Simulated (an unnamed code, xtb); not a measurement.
**Ranking isomers of C5H11Cl**

7 gas-phase structures of C5H11Cl, from a drawn sample of its isomers (lower ones may exist). Each was relaxed with GFN2-xTB; where two conformers were screened, the lower at r2SCAN-D4/def2-SVP is listed:

A. `CCC(Cl)CC`, a singlet
B. `CC(C)CCCl`, a singlet
C. `CCC(C)(C)Cl`, a singlet
D. `CCCCCCl`, a singlet
E. `CC(C)[C@H](C)Cl`, a singlet
F. `CCC[C@H](C)Cl`, a singlet
G. `CC[C@H](C)CCl`, a singlet

Task: Which do you expect lowest at r2SCAN-D4/def2-SVP, and how would the others follow?

Result: Calculated order at r2SCAN-D4/def2-SVP: C (0.0), E (8.4), F (12.1), A (12.2), B (21.7), G (22.6), D (28.6) kJ/mol. Less than 1 kcal/mol parts E and F; F and A; B and G, so the order within those pairs means little.

Energies above the lowest of each column, in kJ/mol; the last columns are at PBE-D3(BJ)/def2-SVP geometries:

```csv
structure,GFN2-xTB,HF/STO-3G,r2SCAN-D4/def2-SVP,PBE-D3(BJ)/def2-SVP,CCSD(T)/def2-SVP + ΔMP2/def2-TZVPP
C,0.0,0.3,0.0,0.0,0.0
E,10.0,5.4,8.4,6.1,7.8
F,12.0,0.0,12.1,8.9,12.1
A,14.7,4.1,12.2,8.5,13.6
B,21.2,10.0,21.7,18.0,18.3
G,22.1,11.4,22.6,18.6,20.3
D,27.1,9.8,28.6,23.5,27.0
```

Every level run on C puts it lowest or level with the lowest. Flexible structures stand in one conformer each, not always the lowest. ΔMP2 is the change of the MP2 energy from the smaller to the larger basis.

Over these structures GFN2-xTB departs from r2SCAN-D4/def2-SVP by 1.1 kJ/mol on average once a common shift is removed. The r2SCAN-D4/def2-SVP energy: about 2.2 s on a shared host (unnamed code).

Hardware for the timed runs behind this: 2 threads of Intel Xeon Platinum 8375C (Ice Lake). The machines were shared with other jobs. The unnamed code was a development build.
